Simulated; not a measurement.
A run for the program: U-B3LYP/cc-pVTZ on OH, 2S+1 = 2, a point of a bond scan (R = 3.907 Å).

Input:
```yaml
crystal:
  periodic: [false, false, false]
  atoms:
    - {symbol: O, position_ang: [-0.00000000, -0.00000000, -0.10853160]}
    - {symbol: H, position_ang: [0.00000000, 0.00000000, 3.79860608]}
basis:
  gaussian:
    orbitals: cc-pVTZ
hamiltonian:
  xc: {name: B3LYP}
magnetization: {spin_polarized: true, initial_magnetization: 1}
```

Output:

```
WARN dft: RAYON_NUM_THREADS=1 ignored (pool sized by the plan → 1); use --threads N
Functional definition: B3LYP
integrals: 0.00 GiB planned
227 factors; their error is unknown
mean field: 0.08 GiB planned
mean field evaluation 1: about -2043.7731 eV, gradient 3.4e1 eV
mean field evaluation 2: about -1919.2554 eV, gradient 9.7e1 eV
mean field evaluation 4: about -2056.6349 eV, gradient 8.7e0 eV
mean field evaluation 8: about -2057.0219 eV, gradient 4.8e-2 eV
mean field evaluation 16: about -2057.0208 eV, gradient 7.4e-5 eV
mean field -2057.02084627 eV, -75.5941218017 hartree, gradient 2.6e-6 eV, S^2 1.751655; 1 other end points of the search recorded, 0 dependent functions left out
reference -2057.02101459 eV, -75.5941279874 hartree; 5, 4 occupied and 39, 40 virtual orbitals, 227 factors
Total energy: -2057.02101459 eV, -75.5941279874 hartree
```

The calculation finished and met its thresholds. Its determinant has ⟨S²⟩ = 1.75, a mixture of spin states.

Cost: around 0.24 core-seconds (rough).
